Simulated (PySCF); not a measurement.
A run for PySCF: R-MP2/6-31G* on SiH4 (SMILES [SiH4]) with ghost functions, monomers drawn apart or pushed together.

```python
from pyscf import gto, scf, dft, mp
from pyscf.data.elements import chemcore

mol = gto.M(
    atom='''
    Si   -0.18064048   -0.03076817    0.10956112
    H    -0.64126556   -1.42512559    0.28734278
    H    -1.04138539    0.88637235    0.88805706
    H    -0.26707869    0.32864671   -1.32622388
    H     1.22299109    0.09719007    0.55753173
    ghost-C    0.06514673   -1.26572125    3.14979710
    ghost-C    0.09974608    0.01494821    3.37225728
    ghost-C    0.13233697    1.29704301    3.58153058
    ghost-H    0.94827827   -1.80431652    2.82591529
    ghost-H   -0.84725797   -1.83589841    3.28034536
    ghost-H    0.37381236    1.70375757    4.55664497
    ghost-H   -0.08201552    1.99925302    2.78406833
    ''',
    basis='6-31g*',
    cart=True,
    charge=0, spin=0, verbose=3, max_memory=1800)
mf = scf.RHF(mol)
mf.conv_tol = 1e-8
mf.max_cycle = 100
mf.kernel()
if not mf.converged:
    mf = mf.newton().run(mf.mo_coeff, mf.mo_occ)
pt = mp.MP2(mf, frozen=chemcore(mol)).run()
```

Give the final energy of this run.

-291.3080 hartree.
